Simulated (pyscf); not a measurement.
PySCF, gas phase, ωB97X-D3(BJ)/def2-SVP geometries.

**Question.** How much does it cost (ΔH, 298 K, ωB97M-D3(BJ)/def2-TZVP) to split H₃C–CH(CH₃)–CH₂–CH=O (SMILES CC(C)CC=O) at its C–C bond into •H₂C–CH(CH₃)–CH₃ + •HC=O?

**Answer.** C–C to •H₂C–CH(CH₃)–CH₃ + •HC=O: 347.2 kJ/mol. The 7 functionals that were run give +319.0 (r²SCAN) to +350.3 kJ/mol (M06-2X). The radicals are drawn with the spin at the cut bond; how far it spreads was not checked. H₃C–CH(CH₃)–CH₂–CH=O lies 27.7 kJ/mol over its isomer H₃C–CH₂–CH₂–C(CH₃)=O, and others may lie lower still (electronic energy, ωB97M-D3(BJ)). •H₂C–CH(CH₃)–CH₃ lies 25.2 kJ/mol over its isomer H₃C–C•(CH₃)–CH₃, and others may lie lower still (electronic energy, ωB97M-D3(BJ)).
